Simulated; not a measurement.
Reaction: CH2O (formaldehyde, SMILES C=O) → CHO (SMILES O=[CH], doublet) + H (doublet) (the C-H bond breaks)
Each species at its own B3LYP-D3(BJ)/def2-TZVP minimum.

Quantity: bond dissociation energy (enthalpy at 298 K, B3LYP-D3(BJ) rigid-rotor harmonic-oscillator terms), in kcal/mol. Radicals and triplets start from unrestricted determinants; spin-orbit coupling is neglected. CBS(X,Y): correlation extrapolated as X^-3, Hartree-Fock from the larger set (Q,5: extrapolated as (X+1)exp(-9√X)). A bracket is a step between two methods taken in the basis named. Functionals run without relativity, which enters their misses. Double hybrids freeze cores in their MP2 part. 'core' is core correlation in cc-pwCVTZ, 'X2C' scalar relativity in cc-pVTZ-DK, both at CCSD(T). For partners of very few electrons the exact lower level stands in for a higher one.

CCSD(T)/CBS(cc-pVQZ,cc-pV5Z) + [CCSDT(Q) - CCSD(T)]/cc-pVTZ + [CCSDTQ - CCSDT(Q)]/cc-pVDZ + core + X2C gives 88.2 kcal/mol.

What does PBE/def2-TZVPD give here, and how do the other levels compare?

PBE gives 83.7 kcal/mol, 4.5 kcal/mol below it. Differences of the others: B3LYP/def2-TZVPD -2.3; PBE0/def2-TZVPD -3.5; wB97M-V/def2-TZVPD -0.9; B2PLYP/def2-TZVPD -3.2; CCSD(T)/CBS(cc-pVQZ,cc-pV5Z) + core + X2C 0.1 kcal/mol. Nearer than PBE: B3LYP/def2-TZVPD, PBE0/def2-TZVPD, wB97M-V/def2-TZVPD, B2PLYP/def2-TZVPD, CCSD(T)/CBS(cc-pVQZ,cc-pV5Z) + core + X2C.
